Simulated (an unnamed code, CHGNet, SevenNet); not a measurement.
**How the lattice parameter a of cubic perovskite KNbO3 (cubic high-temperature phase) moves with the method**

No measured value is used here.

```json
[
 {"level (code)": "CHGNet-r²SCAN", "value (Å)": "4.029"},
 {"level (code)": "SevenNet-0", "value (Å)": "4.058"},
 {"level (code)": "SevenNet-l3i5", "value (Å)": "4.057"},
 {"level (code)": "LDA (unnamed code)", "value (Å)": "3.954"},
 {"level (code)": "PBE (unnamed code)", "value (Å)": "…"},
 {"level (code)": "PBEsol (unnamed code)", "value (Å)": "3.986"},
 {"level (code)": "r²SCAN (unnamed code)", "value (Å)": "…"},
 {"level (code)": "HSE06 (unnamed code)", "value (Å)": "3.981"}
]
```

**Question.** Fill in the missing entries.

**Answer.** 
- PBE (unnamed code), value (Å): 4.026
- r²SCAN (unnamed code), value (Å): 3.996

CHGNet-r²SCAN, SevenNet-0, SevenNet-l3i5, LDA, PBE, PBEsol, r²SCAN, HSE06: the relaxation could not lower the start's symmetry, so the cell can be a saddle point above a distorted one. Cutoffs and k meshes differ between the levels. The unnamed code's density-functional and Hartree–Fock values are scalar-relativistic unless marked +SOC, with PAW data made under PBE.

Machine-learned potentials (CHGNet-r²SCAN, SevenNet-0, SevenNet-l3i5) are trained on DFT data: a solid inside that data is no test of them.
